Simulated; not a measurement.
## HNC, singlet: stretch scan

Starting geometry (PBE0/def2-TZVP stationary point for this spin, not checked as a minimum):

```yaml
atoms:
  - { symbol: N, position_ang: [0.0000, 0.0000, 0.0555] }
  - { symbol: C, position_ang: [0.0000, 0.0000, -1.1080] }
  - { symbol: H, position_ang: [0.0000, 0.0000, 1.0525] }
```

From there C2 moves along the line of the two atoms named below, all else staying in place; atoms are numbered as listed. Energies are in kJ/mol, counted from the starting geometry at the same level.

Basis 6-31G. Correlated methods freeze the noble-gas cores. Prefix R: restricted or restricted open-shell reference; prefix U: unrestricted. Active spaces: valence = (10e, 9o) chosen from the atoms' valence shells.

Unrestricted rows (U) aren't spin-pure: their determinants' ⟨S²⟩ exceeds S(S+1) by up to 2.01, so they mix in states of higher spin. Coupled cluster chose its determinant by a search with trial CCSD, here up to 6.97 eV above the lowest Hartree–Fock solution of its kind. Runs in a small pair space aren't shown, since their orbitals change along the scan. A value is left out where its run failed or describes another state than the reference as far as symmetry and spin tell, or, spin-broken singlets apart, can't be checked.

Full CI is exact within this basis and frozen core; it isn't the basis-set limit. The frozen core follows each run's orbitals, which can shift R against U totals by a few meV.

| distance N1-C2 (Å) | full CI | unpaired electrons (full CI) | error UHF | error RCCSD | error BCCD(T) | error RCCSDTQ | error NEVPT2 (valence space) | error NEVPT4(SD) (valence space) |
| --- | --- | --- | --- | --- | --- | --- | --- | --- |
| 0.923 | 693.4 | 0.03 | -83.8 | -10.8 | -1.0 | -0.1 | -0.4 | 0.1 |
| 1.055 | 132.6 | 0.05 | -39.1 | -5.7 | -0.5 | -0.1 | 0.0 | 0.0 |
| 1.163 | 0.0 | 0.08 | 0.0 | 0.0 | 0.0 | 0.0 | 0.0 | 0.0 |
| 1.277 | 14.6 | 0.12 | 45.2 | 8.0 | 0.5 | 0.1 | -0.1 | 0.0 |
| 1.434 | 144.4 | 0.21 | 92.5 | 23.5 | 1.2 | 0.3 | -0.1 | 0.0 |
| 1.585 | 299.5 | 0.36 | – | 44.2 | 1.0 | 0.8 | 0.3 | 0.2 |
| 1.881 | 553.5 | 1.06 | -81.6 | 91.4* | -12.0* | 3.3* | 3.3 | 0.4 |
| 2.146 | 683.4 | 2.46 | -193.9 | 71.3* | -100.6* | -1.7* | 7.1 | 0.4 |
| 2.520 | 744.9 | 3.77 | -248.3 | -11.8* | -221.9* | -10.5* | 10.8 | 1.3 |
| 3.118 | 765.3 | 4.01 | -261.8 | -37.8* | -273.3* | -12.2* | 9.7 | 0.2 |
| 3.890 | 772.6 | 4.03 | -264.3 | – | 361.4* | – | 8.4 | -0.4 |

An asterisk marks runs whose energy the program itself flagged as in doubt.

Unpaired electrons are Σ n²(2−n)² over natural occupations. Errors are those of relative energies. In total energy the starting point itself misses full CI by: UHF 540.2, RCCSD 23.3, BCCD(T) 2.7, RCCSDTQ 0.2, NEVPT2 (valence space) 41.4, NEVPT4(SD) (valence space) 6.9 kJ/mol.

Spread of the error over the points with a reference, to 3.890 Å (largest less smallest): NEVPT4(SD) (valence space) 1.7, NEVPT2 (valence space) 11.1, RCCSDTQ 15.5 (10 of 11 points), RCCSD 129.2 (10 of 11 points), UHF 356.8 (10 of 11 points), BCCD(T) 634.7 kJ/mol.

Going outwards, the relative energy of RCCSD first misses by more than 4.2 kJ/mol (1 kcal/mol) at 1.277 Å.

Going outwards, the relative energy of RCCSDTQ first misses by more than 4.2 kJ/mol (1 kcal/mol) at 2.520 Å.

Going outwards, the relative energy of NEVPT2 (valence space) first misses by more than 4.2 kJ/mol (1 kcal/mol) at 2.146 Å.

Timing: 263 timed runs behind this (inputs of 3 atoms; 2 unconverged or failed) lasted 0.09 s to 4.6 min of wall time each (median 1.1 s), on one thread of Arm Neoverse V2. Among them: PBE/6-31G (11 runs), 0.21 to 3.2 s each; PBE0/6-31G (18 runs), 0.21 to 1.2 s each; BCCD(T)/6-31G (11 runs), 0.21 to 1.9 s each; CCSD(T)/6-31G (18 runs), 0.15 to 2.6 s each; CCSDT(Q)/6-31G (17 runs), 0.54 to 9 s each; CCSDTQ/6-31G (10 runs), 4.9 to 30 s each. Launch command: `dft run in.yaml --threads 1 --pin off --events-out ev --progress --plain --max-ram 2393MiB`. Each time covers all that its run computed. The hosts were shared with other jobs. The program was a development build.
